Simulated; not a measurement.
Input file:

```yaml
crystal:
  periodic: [false, false, false]
  atoms:
    - {symbol: Ga, position_ang: [-0.012889, 0.008085, 1.344320]}
    - {symbol: As, position_ang: [0.039637, -0.008058, -1.221590]}
    - {symbol: H, position_ang: [-0.975939, -1.040198, -1.109466]}
    - {symbol: H, position_ang: [-1.078708, 1.079896, -1.079664]}
basis:
  gaussian: {orbitals: cc-pVDZ}
correlation: {active_space: {window: {electrons: 3, orbitals: 2}}}
scf: {lower_state_search: off}
```

```sh
$ dft run in.yaml --threads 1 --pin off --events-out ev --progress --plain --max-ram 2393MiB
```

(1) How does this run end?

## Answers

(1) Stopped by an error. The input was made wrong on purpose (impossible active window), so the run isn't a sound calculation of what was asked.
```
these checks for a lower state are left out or cut short: stability, starts, cluster_reference, orbital_swaps, neighbouring_geometries, increment
735 factors; integrals over basis functions are off by at most 1.2e-3 eV
mean field evaluation 1: about -113159.0143 eV, gradient 1.1e1 eV
mean field evaluation 2: about -113159.0165 eV, gradient 1.1e1 eV
mean field evaluation 4: about -113159.7601 eV, gradient 1.4e0 eV
mean field evaluation 8: about -113159.7803 eV, gradient 4.1e-4 eV
mean field -113159.78028656 eV, -4158.5452230772 hartree, gradient 1.9e-6 eV, S^2 0.000000; 0 other end points of the search recorded, 0 dependent functions left out
reference -113159.78028656 eV, -4158.5452230772 hartree; 33, 33 occupied and 31, 31 virtual orbitals, 735 factors
Error: 3 electrons in 2 orbitals form no window around the highest filled level of the reference
```

Time and hardware: the calculation behind this (4 atoms in its input) lasted 0.87 s of wall time on one thread of Arm Neoverse V2. The host was shared with other jobs. The program was a development build.
